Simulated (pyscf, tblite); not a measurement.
**Routes from H₂C=SiH₂ (SMILES C=[SiH2]) + HCl (SMILES Cl)**

Candidate steps break at most two bonds and form at most two. Each was searched with GFN2-xTB (tblite) first. Single points on ωB97X-D3(BJ)/def2-SVP structures (PySCF, gas phase). Energies: ωB97M-D3(BJ)/def2-TZVP, kcal/mol, from the separated reactants, singlet surface; ΔG‡ with ideal gas, 1 atm, RRHO with modes under 100 cm⁻¹ raised to 100, one conformer, R ln 2 for chiral ones without a mode under 150 cm⁻¹.

| products | type | ΔE‡ | ΔE | ΔG‡ 298 K | ΔG‡ 900 K | ν‡ (cm⁻¹) |
|---|---|---|---|---|---|---|
| H₃C–SiH₂–Cl | addition across a multiple bond or ene-type step | 3.2 | -79.2 | 11.4 | 30.5 | 954i |
| H₂C=SiH–Cl + H₂ | four-centre exchange | 28.2 | -16.9 | 36.6 | 55.1 | 1126i |
| :HSi–CH₂–Cl [singlet] + H₂ | concerted two-bond exchange | 49.1 | +16.3 | 57.3 | 76.9 | 1286i |

Row 1: On the reactant side the descent ends in a complex, 4.7 kcal/mol under the separated species and 6.5 kcal/mol under the saddle at ωB97X-D3(BJ)/def2-TZVP. On the product side the descent stops at a geometry with the methyl group turned away from its staggered minimum (the only distinct conformer), 1.6 kcal/mol over that minimum and 84.1 kcal/mol under the saddle at ωB97X-D3(BJ)/def2-TZVP. Row 2: On the reactant side the descent ends in a complex, 4.7 kcal/mol under the separated species and 31.9 kcal/mol under the saddle at ωB97X-D3(BJ)/def2-TZVP. Row 3: On the reactant side the descent ends in a complex, 4.8 kcal/mol under the separated species and 54.5 kcal/mol under the saddle at ωB97X-D3(BJ)/def2-TZVP. 

Candidates for which no direct saddle was found, with how the search ended (this doesn't prove that none exists):
- H₃Si–CH₂–Cl: search ended on a saddle between other species
- H₃C–SiH: + HCl: saddle found joins the same species on both sides

Plain bond fissions and candidates not yet searched are not listed, and one of them may be faster. Each barrier is that of the saddle found; lower ones may exist.
